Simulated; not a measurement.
Reaction: C2H6O (SMILES COC) → C2H6O (SMILES OCC)
Each species at its own B3LYP-D3(BJ)/def2-TZVP minimum, one conformer.

Wanted: isomerisation energy (enthalpy at 298 K, B3LYP-D3(BJ) rigid-rotor harmonic-oscillator terms), in kcal/mol. Open shells are spin-unrestricted; no spin-orbit coupling. CBS(X,Y): correlation extrapolated as X^-3, Hartree-Fock from the larger set. A bracket is a step between two methods taken in the basis named. Functionals run without relativity, which enters their misses. Double hybrids freeze cores in their MP2 part. 'core' is core correlation in cc-pwCVTZ, 'X2C' scalar relativity in cc-pVTZ-DK, both at CCSD(T).

From measured enthalpies of formation at 298 K: -12.1 kcal/mol (Active Thermochemical Tables 1.112 (ions: stationary electron), as tabulated in the package chemicals). The calculations leave out spin-orbit terms.

Question: How far off this value is PBE/def2-TZVPD, in which direction, and which of these levels come nearer: r2SCAN/def2-TZVPD, PBE0/def2-TZVPD, wB97M-V/def2-TZVPD, B2PLYP/def2-TZVPD, CCSD(T)/CBS(cc-pVTZ,cc-pVQZ) + core + X2C, CCSD(T)/CBS(cc-pVTZ,cc-pVQZ) + [CCSDT(Q) - CCSD(T)]/cc-pVDZ + core + X2C?

Answer: PBE gives -11.1 kcal/mol, 1.0 kcal/mol above it. Errors of the others: r2SCAN/def2-TZVPD 1.0; PBE0/def2-TZVPD 0.5; wB97M-V/def2-TZVPD 0.6; B2PLYP/def2-TZVPD 1.2; CCSD(T)/CBS(cc-pVTZ,cc-pVQZ) + core + X2C -0.2; CCSD(T)/CBS(cc-pVTZ,cc-pVQZ) + [CCSDT(Q) - CCSD(T)]/cc-pVDZ + core + X2C -0.2 kcal/mol. Nearer than PBE: PBE0/def2-TZVPD, wB97M-V/def2-TZVPD, CCSD(T)/CBS(cc-pVTZ,cc-pVQZ) + core + X2C, CCSD(T)/CBS(cc-pVTZ,cc-pVQZ) + [CCSDT(Q) - CCSD(T)]/cc-pVDZ + core + X2C.
